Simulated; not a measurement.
Pulling on the N1–H2 bond in NH2 (SMILES [NH2]) (multiplicity 2 held, fragments rigid). Energies count from the point at 1.028 Å.
Geometry at that point (charge 0, multiplicity 2):
```xyz
3

N     -0.00062     0.14187     0.00000
H     -0.80404    -0.50008     0.00000
H      0.80839    -0.49301     0.00000
```

Active spaces are followed from a long bond inwards. Full CI gives the lowest state of the spin. Levels need not reach the same state.

Frozen-core correlation.

Run with Gaussian orbitals. Each number belongs to the level named beside it.

Problem. Predict the energy at R = 3.291 Å from FCI/cc-pVDZ.

Solution. 89.1 kcal/mol

Problem. What is the computed energy at R = 3.291 Å (CASSCF(3,3)/cc-pVDZ)?

Solution. 77.6 kcal/mol

Problem. Estimate the energy at R = 3.291 Å that FIC-MRCISD on CASSCF(3,3)/cc-pVDZ returns for this input.

Solution. 88.0 kcal/mol
